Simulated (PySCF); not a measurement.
# One shape, several levels: C4H10O (2-methyl-1-propanol)

Wanted: a comparison of 6 runs (M06-2X/cc-pVDZ, M06-L/cc-pVDZ, PBE0/cc-pVDZ, TPSS/cc-pVDZ, r2SCAN/cc-pVDZ, wB97X/cc-pVDZ) of C4H10O (2-methyl-1-propanol). The job is set up through a Python script.

The calculation is run with PySCF 2.14.0.

**1. The structure to begin with**

C4H10O: 15 atoms, total charge 0, spin state singlet. SMILES: `CC(C)CO`. The coordinates come from a PBE0-D4/def2-TZVP relaxation. This is one conformer, not always the lowest.

Bond lengths: C1–C2 1.521 Å, C2–C3 1.521 Å, C2–C4 1.522 Å, C4–O5 1.411 Å, C1–H6 1.093 Å, C1–H7 1.093 Å, C1–H8 1.096 Å, C2–H9 1.097 Å, C3–H10 1.093 Å, C3–H11 1.095 Å, C3–H12 1.092 Å, C4–H13 1.093 Å, C4–H14 1.102 Å, O5–H15 0.960 Å. Some angles: C1–C2–C3 111.1°, C1–C2–C4 111.5°, C3–C2–C4 109.7°, C2–C4–O5 114.1°, C1–C2–H9 108.4°, C3–C2–H9 108.8°, C4–C2–H9 107.1°, C2–C1–H6 112.0°, C2–C1–H7 111.1°, C2–C1–H8 110.8°.

**2. A single-point energy at M06-2X/cc-pVDZ (run 1)**

Input file start.xyz:

```xyz
15
C4H10O
C     -0.894400    -0.093100     1.101200
C      0.344700     0.123400     0.245900
C      1.128800    -1.169000     0.078800
C     -0.012300     0.687300    -1.122400
O     -0.647600     1.946300    -1.078300
H     -1.432100     0.840900     1.285900
H     -0.631200    -0.507000     2.077500
H     -1.582400    -0.796400     0.619200
H      0.983900     0.863600     0.742600
H      2.031500    -1.015500    -0.518300
H      0.523400    -1.931600    -0.421700
H      1.433000    -1.573600     1.046800
H      0.899800     0.836400    -1.706300
H     -0.629200    -0.045900    -1.666100
H     -1.515900     1.834100    -0.684800
```

Input file job.py:

```python
from pyscf import gto, dft

mol = gto.M(
    atom='start.xyz',
    max_memory=1860,
    verbose=4,
    basis='cc-pvdz',
    charge=0,
    spin=0,
)

mf = dft.RKS(mol, xc='m06-2x')
mf.grids.level = 5
mf.conv_tol = 1e-10
mf.kernel()
if not mf.converged:
    mf = mf.newton().run(mf.mo_coeff, mf.mo_occ)

e_final = mf.e_tot
print('E = %.10f Eh' % e_final)
```

Run with:

```sh
$ OMP_NUM_THREADS=1 python job.py
```

Standard output:

```text
PySCF version 2.14.0

[... 84 lines left out ...]
converged SCF energy = -233.560719331555
E = -233.5607193316 Eh
```

It took 82 s on 1 thread of Intel Xeon at 2.70GHz, shared host; peak memory 0.74 GiB.

**3. The energy at M06-L/cc-pVDZ (run 2)**

Input file input.py:

```python
from pyscf import gto, dft

molecule = gto.M(
    atom='''
C       -0.894400      -0.093100       1.101200
C        0.344700       0.123400       0.245900
C        1.128800      -1.169000       0.078800
C       -0.012300       0.687300      -1.122400
O       -0.647600       1.946300      -1.078300
H       -1.432100       0.840900       1.285900
H       -0.631200      -0.507000       2.077500
H       -1.582400      -0.796400       0.619200
H        0.983900       0.863600       0.742600
H        2.031500      -1.015500      -0.518300
H        0.523400      -1.931600      -0.421700
H        1.433000      -1.573600       1.046800
H        0.899800       0.836400      -1.706300
H       -0.629200      -0.045900      -1.666100
H       -1.515900       1.834100      -0.684800
''',
    basis='cc-pvdz',
    max_memory=1860,
    verbose=3,
)

mf = dft.RKS(molecule, xc='m06-l')
mf.conv_tol = 1e-10
mf.grids.level = 5
mf.kernel()
if not mf.converged:
    mf = mf.newton().run(mf.mo_coeff, mf.mo_occ)

e_final = mf.e_tot
print('E = %.10f Eh' % e_final)
```

Run with:

```sh
$ OMP_NUM_THREADS=1 python input.py
```

Standard output:

```text
converged SCF energy = -233.642072425988
E = -233.6420724260 Eh
```

Wall time 1.7 min (1 thread of Intel Xeon at 2.70GHz, shared host); peak memory 0.74 GiB.

Run 3 isn't shown in full; the table further down has it.

**4. A single-point energy at TPSS/cc-pVDZ (run 4)**

Input file input.py:

```python
from pyscf import gto, dft

mol = gto.M(
    atom=[
    ('C', (-0.894400, -0.093100, 1.101200)),
    ('C', (0.344700, 0.123400, 0.245900)),
    ('C', (1.128800, -1.169000, 0.078800)),
    ('C', (-0.012300, 0.687300, -1.122400)),
    ('O', (-0.647600, 1.946300, -1.078300)),
    ('H', (-1.432100, 0.840900, 1.285900)),
    ('H', (-0.631200, -0.507000, 2.077500)),
    ('H', (-1.582400, -0.796400, 0.619200)),
    ('H', (0.983900, 0.863600, 0.742600)),
    ('H', (2.031500, -1.015500, -0.518300)),
    ('H', (0.523400, -1.931600, -0.421700)),
    ('H', (1.433000, -1.573600, 1.046800)),
    ('H', (0.899800, 0.836400, -1.706300)),
    ('H', (-0.629200, -0.045900, -1.666100)),
    ('H', (-1.515900, 1.834100, -0.684800)),
],
    max_memory=1860,
    verbose=3,
    basis='cc-pvdz',
)

mf = dft.RKS(mol)
mf.xc = 'tpss'
mf.grids.level = 5
mf.conv_tol = 1e-10
mf.kernel()
if not mf.converged:
    mf = mf.newton().run(mf.mo_coeff, mf.mo_occ)

e_tot = mf.e_tot
print('E(%s) = %.9f' % ('TPSS', e_tot))
```

Run with:

```sh
$ OMP_NUM_THREADS=1 python input.py
```

Standard output:

```text
converged SCF energy = -233.707810712821
E(TPSS) = -233.707810713
```

It took 2.1 min on 1 thread of Intel Xeon at 2.70GHz, shared host; peak memory 0.74 GiB.

Run 5 isn't shown in full; the table further down has it.

**5. A single-point energy at wB97X/cc-pVDZ (run 6)**

Input file input.py:

```python
from pyscf import gto, dft

mol = gto.Mole()
mol.atom = '''
C     -1.690171    -0.175934     2.080966
C      0.651389     0.233192     0.464684
C      2.133123    -2.209090     0.148910
C     -0.023244     1.298809    -2.121029
O     -1.223787     3.677974    -2.037692
H     -2.706277     1.589071     2.429999
H     -1.192795    -0.958091     3.925906
H     -2.990303    -1.504978     1.170118
H      1.859302     1.631967     1.403311
H      3.838979    -1.919017    -0.979445
H      0.989083    -3.650195    -0.796898
H      2.707978    -2.973673     1.978165
H      1.700376     1.580567    -3.224440
H     -1.189016    -0.086738    -3.148473
H     -2.864636     3.465947    -1.294084
'''
mol.verbose = 3
mol.unit = 'bohr'
mol.max_memory = 1860
mol.basis = 'cc-pvdz'
mol.spin = 0
mol.build()

mf = dft.RKS(mol, xc='wb97x')
mf.grids.level = 5
mf.conv_tol = 1e-10
mf.kernel()
if not mf.converged:
    mf = mf.newton().run(mf.mo_coeff, mf.mo_occ)

energy = mf.e_tot
print(f'total energy: {energy:.8f} hartree')
```

Run with:

```sh
$ OMP_NUM_THREADS=1 python input.py
```

Standard output:

```text
converged SCF energy = -233.615722725489
total energy: -233.61572273 hartree
```

Run time: 96 s. Hardware: 1 thread of Intel Xeon at 2.70GHz, shared host; peak memory 0.68 GiB.

**6. All runs side by side**

```csv
run,level,energy (Eh),dipole moment (D),HOMO energy (eV),LUMO energy (eV),wall time
1,M06-2X/cc-pVDZ,-233.560719,1.55,-9.00,2.44,82 s
2,M06-L/cc-pVDZ,-233.642072,1.49,-6.09,1.62,1.7 min
3,PBE0/cc-pVDZ,-233.398641,1.50,-7.42,1.70,43 s
4,TPSS/cc-pVDZ,-233.707811,1.40,-5.82,1.09,2.1 min
5,r2SCAN/cc-pVDZ,-233.534394,1.47,-6.11,1.42,2.3 min
6,wB97X/cc-pVDZ,-233.615723,1.53,-9.91,3.80,96 s
```

**7. Summary of results**

| quantity | value |
| --- | --- |
| run 6: total energy | -233.61572 Eh |
| run 6: dipole moment | 1.53 D |
| run 6: HOMO energy | -9.91 eV |
| run 6: LUMO energy | 3.80 eV |
| run 6: HOMO–LUMO gap | 13.71 eV |

In words: The dipole moment (its size) runs from 1.40 D (TPSS/cc-pVDZ) to 1.55 D (M06-2X/cc-pVDZ). The HOMO–LUMO gap runs from 6.90 eV (TPSS/cc-pVDZ) to 13.71 eV (wB97X/cc-pVDZ). Totals of different functionals can't be ranked against each other. All runs together took 9.7 min, the longest 2.3 min.
